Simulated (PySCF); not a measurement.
## Static response to an electric field

Compound: C4H9NO.
SMILES with atom numbers: `[CH3:1][CH:2]([CH3:3])[C:4]([NH2:5])=[O:6]` (hydrogens: H7, H8, H9 on C1; H10 on C2; H11, H12, H13 on C3; H14, H15 on N5)

Geometry (GFN2-xTB, Å), atoms numbered from 1 in this order:
```xyz
15
C4H9NO angstrom
C     -0.7285   -1.2961    0.0924
C     -0.0677    0.0565   -0.1898
C     -1.1183    1.1305   -0.4514
C      0.7697    0.4315    1.0294
N      2.0197   -0.0939    1.0232
O      0.3667    1.1080    1.9465
H     -1.3772   -1.2155    0.9614
H     -1.3284   -1.6042   -0.7610
H      0.0171   -2.0645    0.2880
H      0.5901   -0.0388   -1.0606
H     -1.8041    0.8121   -1.2328
H     -0.6446    2.0606   -0.7563
H     -1.6788    1.3192    0.4605
H      2.6179    0.0683    1.8163
H      2.3619   -0.6659    0.2727
```

Level: B3LYP/def2-SVPD (PySCF), static field, nuclei fixed, core orbitals frozen in the response. The polarisability tensor in these axes (au):

```
x   65.97 -3.51  4.10
y   -3.51 59.86  3.58
z    4.10  3.58 58.77
```

**Question.** What are the eigenvalues, a third of the trace, and Δα (Δα² = ½Σ(αi − αj)² over the three pairs)?

**Answer.** Principal values 53.38, 62.93 and 68.29 au; mean 61.54 au = 9.12 Å³ = 10.15 × 10⁻⁴⁰ C²·m²/J; Δα = 13.07 au (21 % of the mean).

**Question.** What is the dipole moment, and where does it point?

**Answer.** (1.83, -2.28, -2.38) D, 3.77 D in size, pointing from the negative to the positive side. Measured along this direction, the outermost atoms are H13 at the negative end and H15 at the positive end.

**Question.** Directions of the eigenvectors, and the extent of the frame along each?

**Answer.** Largest value along (0.92, -0.26, 0.30), where the nuclei span 5.17 Å; middle along (0.00, 0.76, 0.65), 3.82 Å; least along (-0.39, -0.60, 0.70), 3.45 Å. The response follows the extents in order.

**Question.** Orientational against electronic polarisability at 298 K (dilute gas, rigid molecules)?

**Answer.** In Gaussian units μ²/3kT = 115.25 Å³ against 9.12 Å³, a ratio of 12.64; the Debye molar polarisation (4π/3)N_A(α + μ²/3kT) is 313.7 cm³/mol, leaving out the vibrational part.

**Question.** Rayleigh depolarisation ratio (linearly polarised light, static tensor)?

**Answer.** ρ = 3Δα²/(45ᾱ² + 4Δα²) = 512.9/(170398 + 683.8) = 0.003.

**Question.** What molar refraction does this α imply?

**Answer.** Lorentz–Lorenz: R = (4π/3)N_A α = 2.5225 cm³/(mol·Å³) × 9.12 Å³ = 23.0 cm³/mol, in the limit of long wavelengths.

**Question.** Refractivity n − 1 of an ideal gas of it at 298.15 K and 1 atm, from the electronic α?

**Answer.** N = p/kT = 2.4615 × 10¹⁹ cm⁻³, so n − 1 = 2π × N × 9.12 × 10⁻²⁴ cm³ = 1410 × 10⁻⁶ at long wavelengths.

Geometry: GFN2-xTB, one conformer, isolated molecule.

Time and hardware: the TDDFT B3LYP/def2-SVPD run behind this (15 atoms in its input) took 30 s of wall time on one thread (processor not recorded).
